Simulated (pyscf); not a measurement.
Four-centre exchange: `[CH3][InH2]` + `[ClH]` → `[CH3][Cl]` + `[InH3]`

Gas phase, singlet surface, charge 0. Bonds broken: C1–In2, Cl8–H9. Bonds formed: C1–Cl8, In2–H9. Optimised with ωB97X-D3(BJ)/def2-SVP in PySCF. Correlated levels are frozen-core, on RHF or UHF. ΔMP2 is the change of the MP2 total energy from the triple- to the quadruple-zeta basis.

Transition state (Å):

```xyz
9

C      0.7205     0.9962    -0.3141
In    -1.1309    -1.1521     0.9047
H      1.7019     1.2764     0.0971
H      0.4947     1.5626    -1.2300
H      0.7471    -0.0928    -0.5733
H     -0.1281    -1.9389     2.0213
H     -2.2604    -1.4302    -0.3275
Cl    -0.8669     1.2335     1.1816
H     -2.0833     1.0923     2.2579
```

One imaginary mode, 587i cm⁻¹; descent along it reached the two sides named, in the forms told below.

```
bond    change  reactant side (Å)  saddle  product side
------  ------  -----------------  ------  ------------
C1–In2  breaks              2.159     3.1           3.5
Cl8–H9  breaks              1.287   1.630           3.5
C1–Cl8   forms                3.7   2.194         1.791
In2–H9   forms                3.3     2.8         1.727
```

Electronic energies relative to the separated reactants (eV):

```csv
level,barrier,reaction energy,reverse barrier
ωB97X-D3(BJ)/def2-TZVP,3.54,+0.47,3.06
PBE/def2-TZVP,2.82,+0.43,2.39
r²SCAN/def2-TZVP,2.99,+0.45,2.53
B3LYP-D3(BJ)/def2-TZVP,3.12,+0.43,2.69
PBE0-D3(BJ)/def2-TZVP,3.18,+0.44,2.74
M06-2X/def2-TZVP,3.35,+0.47,2.88
ωB97M-D3(BJ)/def2-TZVP,3.57,+0.44,3.13
HF/def2-TZVP,4.52,+0.32,4.20
MP2/def2-QZVPP,3.32,+0.62,2.70
CCSD/def2-TZVPP,3.67,+0.54,3.14
CCSD(T)/def2-TZVPP,3.42,+0.55,2.87
CCSD(T)/def2-TZVPP + ΔMP2(QZVPP),3.32,+0.55,2.77
```

With CCSD(T)/def2-TZVPP + ΔMP2(QZVPP) energies and thermal terms (ideal gas, 1 atm, RRHO with modes under 100 cm⁻¹ raised to 100, one conformer, R ln 2 for chiral ones without a mode under 150 cm⁻¹), in eV. R ln 2 is also counted for `[CH3][InH2]`, though its methyl group turns almost freely and it isn't chiral; without this, ΔG‡ and ΔG would be lower by RT ln 2:

```csv
T (K),ΔH‡,ΔG‡,ΔH,ΔG
298,3.24,3.68,+0.55,+0.62
600,3.25,4.13,+0.52,+0.70
900,3.27,4.57,+0.50,+0.80
1200,3.30,5.00,+0.48,+0.91
```

On the reactant side the descent ends in an adduct with a Cl–In contact, 0.30 eV under the separated species and 3.84 eV under the saddle at ωB97X-D3(BJ)/def2-TZVP. On the product side the descent ends in an adduct with a Cl–In contact, 0.45 eV under the separated species and 3.51 eV under the saddle at ωB97X-D3(BJ)/def2-TZVP. The same reactants have a lower exit, to H₃C–InH–Cl + H₂ (barrier +0.09 eV at ωB97M-D3(BJ)/def2-TZVP, against +3.57 eV here). This is the saddle that the search found; another between the same sides may lie lower. The CCSD(T) − MP2 part came from the unnamed code, without density fitting, on the same reference. The frozen core leaves the outer d or s,p core shells of the metals and heavy elements correlated in the MP2 and CC values, and def2-TZVPP describes them poorly, which can shift differences by a few kcal/mol. Elements past Kr carry the def2 core potentials, without spin-orbit coupling.
